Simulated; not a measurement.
Consider the substitution at a C–C bond: `CC(C)CCS` + `OC1(F)C=C1` → `COC1(F)C=C1` + `CCCCS`.

Program: an electronic-structure code. Geometries: PBE0-D4/def2-TZVP. ΔE: electronic, gas phase. CCSD(T)/CBS is the MP2 limit (def2-TZVPP, def2-QZVPP) plus CCSD(T) − MP2 in def2-TZVPP, frozen cores. Functionals use def2-TZVPP. B3LYP here is the variant with VWN-RPA as its local correlation; programs differ in this. Each species was taken in one conformer, which may not be the lowest.

```csv
level,ΔE (kcal/mol)
B3LYP-D4,9.8
PBE,9.7
PBE0,10.2
MP2/def2-QZVPP,12.9
```

(1) What does CCSD(T)/CBS give? (Estimate.)

Largest T1 diagnostic among the species: 0.011.

Results:

(1) The calculation gave: +11.7 kcal/mol. The listed levels differ from it by -1.9, -2.0, -1.5, 1.2 kcal/mol.

In def2-TZVPP, CCSD(T) changes the Hartree–Fock value by +4.6 kcal/mol (the triples alone add +0.4 kcal/mol) and MP2 changes it by +6.1 kcal/mol. The D4 term adds +1.9 kcal/mol with B3LYP and +1.0 kcal/mol with PBE0; it sums over pairs of atoms, weighted by their polarisabilities, and B3LYP, whose exchange is more repulsive, gets the larger term.

CCSD(T)/CBS has its own doubt, a few kJ/mol and more with outer-core shells, so smaller differences from it don't rank the levels.

Wall times of runs on species here (8 to 18 atoms): PBE0-D4/def2-TZVPP single point (4 runs), 2.3 to 7.5 s each on 2 to 4 threads, plus one NVIDIA H100 GPU for one of the runs; PBE0-D4/def2-TZVP vibrational analysis (2 runs), 89 s to 4.7 min each on 2 to 4 threads. They ran on various AMD EPYC and Arm Neoverse processors. The hosts and some GPUs were shared, and the program was a development build.
